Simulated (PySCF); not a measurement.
## Identify the compound

An unknown has the formula C4H3NO2. Its calculated NMR data are:

$^{1}$H NMR (300 MHz, computed): δ 6.70 (d, J = 1.4 Hz, 2H), 6.23 (br, 1H).

$^{13}$C{$^{1}$H} NMR (computed): δ 173.8 (C, 2C), 142.2 (CH, 2C).

- shielding tensors at PBE0/pcSseg-1 (GIAO)
- B3LYP/pcJ-1 coupling constants (spin–dipole term only in couplings to heteroatoms)
- geometry from GFN2-xTB
- code: PySCF 2.14
- one conformer, relativity neglected, rapidly exchanging positions averaged, isolated molecule

δ = σ(ref) − σ, references computed at the same level: TMS for $^{1}$H (σref 31.72) and $^{13}$C (σref 186.93).

Question: Propose a structure and justify it.

Answer: 
1. Rings plus π bonds: 4 (1 ring in the answer).
2. 2 carbon signals for 4 carbons: some carbons are equivalent by symmetry or fast rotation.
3. Carbon types of the structure: 2 × C, 2 × CH, leaving 1 H on heteroatoms.
4. δC 173.8: amide carbonyl carbon; it is a carbonyl in resonance with an O or N lone pair, the region of acids, esters and amides.
5. δC 142.2: β carbon of a C=C–C=O unit; conjugation with the carbonyl draws π density from the β position.
6. δH 6.70: hydrogen on a β carbon of a C=C–C=O unit; attached to an sp2 carbon and in the plane of the double bond.
7. δH 6.23: hydrogen on an amide-type nitrogen; exchangeable; this is the value without hydrogen bonding to other molecules.

Structure: SMILES C1=CC(=O)NC1=O.

The data come from this structure; uniqueness wasn't tested.

Exchangeable OH/NH protons stand at their gas-phase positions; hydrogen bonding in a real sample shifts them, mostly to higher δ. Splittings below 1 Hz are ignored in the labels, and close J values are merged. Shifts are as computed. Against solution values, carbons near 30 ppm lie about +3 ppm off and those near 130 ppm about +5 ppm. Of 1211 compounds with measured shifts, 218 miss one by over three times the rms of a fit or turn the order of signals round; such compounds aren't used in these exercises. Hydrogen bonding in solution deshields acid and N–H amide carbonyl carbons by as much as 10 ppm beyond these values.

Wall time of the runs with 10 atoms in the input: PBE0/pcSseg-1 NMR shielding, 8.7 s; B3LYP/pcJ-1 indirect spin-spin coupling, 18 s. They ran on one thread (processor not recorded). Each time covers all that its run computed.
